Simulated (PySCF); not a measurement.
Problem. Give a GFN2-xTB geometry of N-methylpropionamide, `CCC(=O)NC`.

Solution. 
```xyz
15
C4H9NO angstrom
C     -2.3979    0.3373   -0.2421
C     -1.1473   -0.4963   -0.4852
C      0.1153    0.2756   -0.1249
O      0.1198    1.4071    0.3053
N      1.2518   -0.4343   -0.3317
C      2.5627    0.0993   -0.0548
H     -3.2910   -0.2332   -0.4859
H     -2.3728    1.2358   -0.8526
H     -2.4442    0.6422    0.7999
H     -1.0856   -0.7893   -1.5364
H     -1.1794   -1.4076    0.1175
H      1.1953   -1.3710   -0.6973
H      3.0828   -0.5120    0.6853
H      3.1634    0.1503   -0.9652
H      2.4228    1.1040    0.3403
```

Orientation and origin are arbitrary. Atoms count from 1 in this order. Of the pairs four or more bonds apart, O4···H15 is among the closest relative to their van der Waals radii: 2.32 Å, 85 % of the sum of Bondi's values. N5 (amide nitrogen) is planar (angles 122.6°, 119.7° and 117.7°, sum 360.0°, 0.00 Å off the plane of its three neighbours). The 2 C–N bonds span 1.356 Å (C3–N5, drawn single) to 1.442 Å (N5–C6, drawn single), a spread of 0.086 Å. The 6 heavy atoms lie in one plane (0.001 Å rms).

Bonds between heavy atoms (Å): C1–C2 1.522, C2–C3 1.523, C3=O4 1.211, C3–N5 1.356, N5–C6 1.442.

The geometry is computed with GFN2-xTB (gas phase).

Point group: Cs (every atom within 0.08 Å of its image). No frequency check. The numbers are those of one conformer (C1–C2–C3–O4 0°, C2–C3–N5–C6 180°).

The B3LYP/pcJ-1 indirect spin-spin coupling run behind this (15 atoms in its input) took 28 s (wall time) on one thread (processor not recorded).
